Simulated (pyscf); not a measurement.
Thermochemistry of product channels of H₃C–Ga(OH)–OH + disilane (H₃Si–SiH₃) on the singlet surface, in kcal/mol, from ωB97M-D3(BJ)/def2-TZVP energies (ideal gas, 1 atm, RRHO with modes under 100 cm⁻¹ raised to 100, one conformer, R ln 2 for chiral ones without a mode under 150 cm⁻¹). PySCF, gas phase, ωB97X-D3(BJ)/def2-SVP geometries. That of H₃C–Ga(OH)–OH keeps one small imaginary mode (29i cm⁻¹), so it isn't quite a minimum.

```json
[
 {"products": "HO–GaH–OH + H₃C–SiH₂–SiH₃", "ΔE": "…", "ΔH(298 K)": "-1.0", "ΔG(298 K)": "-1.6", "ΔG(900 K)": "-2.8"},
 {"products": "HO–Ga(OH)–CH₂–SiH₃ + silane (SiH₄)", "ΔE": "-1.4", "ΔH(298 K)": "-2.5", "ΔG(298 K)": "-0.9", "ΔG(900 K)": "…"}
]
```

Task: What belongs in the gaps?

Result: 
- HO–GaH–OH + H₃C–SiH₂–SiH₃, ΔE: -0.8
- HO–Ga(OH)–CH₂–SiH₃ + silane (SiH₄), ΔG(900 K): +2.4

These are energies of the channels, which say nothing of barriers. HO–Ga(OH)–CH₂–SiH₃ lies 24.4 kcal/mol over its isomer H₃C–Ga(OH)–O–SiH₃ (electronic energy, ωB97M-D3(BJ)/def2-TZVP). Elements up to Kr have no core potential and no relativistic terms here.
